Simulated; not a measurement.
**Molecular dynamics of ClFHSi**

The input (input.yaml):

```yaml
crystal:
  periodic: [false, false, false]
  atoms:
    - { symbol: F, position_ang: [-1.054482, -0.377392, 1.109601] }
    - { symbol: Si, position_ang: [-0.254408, -0.258535, -0.315544] }
    - { symbol: Cl, position_ang: [1.777014, -0.513223, 0.039033] }
    - { symbol: H, position_ang: [-0.468123, 1.149151, -0.83309] }
magnetization:
  spin_polarized: true
  initial_magnetization: 1
basis:
  gaussian: { orbitals: def2-SVP }
hamiltonian:
  xc: pbe
md:
  timestep: 0.25
  n_steps: 150
  ensemble: nvt_langevin
  temperature: 500.0
  initial_velocities: maxwell_boltzmann
  seed: 689035
  friction: 0.01
```

Launched with:

```bash
$ dft run input.yaml --threads 1 --pin off --max-ram 2048MiB --backend cpu --events-out ev --progress --plain --runs-dir out
```

It starts from a relaxed structure.

Output, in part (one step line in 6, the closing report, with atoms numbered from 0):

```
md step     0: t =     0.00 fs  T =   375.0 K  F+E_penalty+E_count = -23114.31301780 eV  E_kin = 0.193890 eV  (26 SCF iters)
md step     6: t =     1.50 fs  T =   386.7 K  F+E_penalty+E_count = -23114.31006267 eV  E_kin = 0.199932 eV  (20 SCF iters)
md step    12: t =     3.00 fs  T =   356.9 K  F+E_penalty+E_count = -23114.30416938 eV  E_kin = 0.184522 eV  (20 SCF iters)
md step    18: t =     4.50 fs  T =   382.7 K  F+E_penalty+E_count = -23114.29646823 eV  E_kin = 0.197860 eV  (20 SCF iters)
md step    24: t =     6.00 fs  T =   341.4 K  F+E_penalty+E_count = -23114.28806949 eV  E_kin = 0.176508 eV  (21 SCF iters)
md step    30: t =     7.50 fs  T =   308.2 K  F+E_penalty+E_count = -23114.27790890 eV  E_kin = 0.159365 eV  (21 SCF iters)
md step    36: t =     9.00 fs  T =   285.3 K  F+E_penalty+E_count = -23114.26480149 eV  E_kin = 0.147522 eV  (21 SCF iters)
md step    42: t =    10.50 fs  T =   264.1 K  F+E_penalty+E_count = -23114.25330536 eV  E_kin = 0.136575 eV  (20 SCF iters)
md step    48: t =    12.00 fs  T =   335.6 K  F+E_penalty+E_count = -23114.24435700 eV  E_kin = 0.173516 eV  (21 SCF iters)
md step    54: t =    13.50 fs  T =   336.4 K  F+E_penalty+E_count = -23114.23805588 eV  E_kin = 0.173938 eV  (21 SCF iters)
md step    60: t =    15.00 fs  T =   386.4 K  F+E_penalty+E_count = -23114.22863538 eV  E_kin = 0.199801 eV  (20 SCF iters)
md step    66: t =    16.50 fs  T =   438.3 K  F+E_penalty+E_count = -23114.21985644 eV  E_kin = 0.226631 eV  (20 SCF iters)
md step    72: t =    18.00 fs  T =   484.3 K  F+E_penalty+E_count = -23114.21193958 eV  E_kin = 0.250384 eV  (19 SCF iters)
md step    78: t =    19.50 fs  T =   456.9 K  F+E_penalty+E_count = -23114.20521980 eV  E_kin = 0.236211 eV  (22 SCF iters)
md step    84: t =    21.00 fs  T =   412.2 K  F+E_penalty+E_count = -23114.19682524 eV  E_kin = 0.213111 eV  (23 SCF iters)
md step    90: t =    22.50 fs  T =   453.6 K  F+E_penalty+E_count = -23114.18816528 eV  E_kin = 0.234547 eV  (23 SCF iters)
md step    96: t =    24.00 fs  T =   347.0 K  F+E_penalty+E_count = -23114.17904026 eV  E_kin = 0.179430 eV  (21 SCF iters)
md step   102: t =    25.50 fs  T =   355.0 K  F+E_penalty+E_count = -23114.17789047 eV  E_kin = 0.183548 eV  (27 SCF iters)
md step   108: t =    27.00 fs  T =   380.4 K  F+E_penalty+E_count = -23114.18422368 eV  E_kin = 0.196685 eV  (21 SCF iters)
md step   114: t =    28.50 fs  T =   377.6 K  F+E_penalty+E_count = -23114.18847951 eV  E_kin = 0.195255 eV  (21 SCF iters)
md step   120: t =    30.00 fs  T =   366.0 K  F+E_penalty+E_count = -23114.18876761 eV  E_kin = 0.189231 eV  (21 SCF iters)
md step   126: t =    31.50 fs  T =   358.6 K  F+E_penalty+E_count = -23114.19286760 eV  E_kin = 0.185392 eV  (21 SCF iters)
md step   132: t =    33.00 fs  T =   413.9 K  F+E_penalty+E_count = -23114.19904622 eV  E_kin = 0.214008 eV  (24 SCF iters)
md step   138: t =    34.50 fs  T =   405.4 K  F+E_penalty+E_count = -23114.20368000 eV  E_kin = 0.209628 eV  (23 SCF iters)
md step   144: t =    36.00 fs  T =   416.7 K  F+E_penalty+E_count = -23114.21040638 eV  E_kin = 0.215461 eV  (20 SCF iters)
md step   150: t =    37.50 fs  T =   432.3 K  F+E_penalty+E_count = -23114.22279290 eV  E_kin = 0.223499 eV  (27 SCF iters)
Total energy: -23114.22281926 eV, -849.4320212250 hartree
Atom 0 at    -0.900890    -0.457287     1.322376 Å, force    -0.334328     0.257901     0.867791 eV/Å
Atom 1 at    -0.345141    -0.228344    -0.171806 Å, force     0.702063    -1.011779    -1.118079 eV/Å
Atom 2 at     1.739112    -0.529551    -0.133806 Å, force    -0.435226     0.295438     0.008547 eV/Å
Atom 3 at    -0.730189     1.079757    -0.786076 Å, force     0.067491     0.458440     0.241741 eV/Å
Dipole moment:    -0.145431     0.137994    -0.178977 e Å
```

All steps were run. The mean temperature of the second half is 19 % below the set value. A run of 0.037 ps of so small a system gives no equilibrium averages.

The same pairs are bonded in the first frame and the last. Pairs count as bonded within 1.25 times the sum of covalent radii (0.12 Å more for H–H).

Last frame:

```xyz
4
Properties=species:S:1:pos:R:3
F -0.901 -0.457 1.322
Si -0.345 -0.228 -0.172
Cl 1.739 -0.530 -0.134
H -0.730 1.080 -0.786
```

Time of the run: 2.9 min on 1 thread of Intel(R) Xeon(R) Platinum 8488C (Sapphire Rapids) (shared host), peak memory 0.13 GiB.
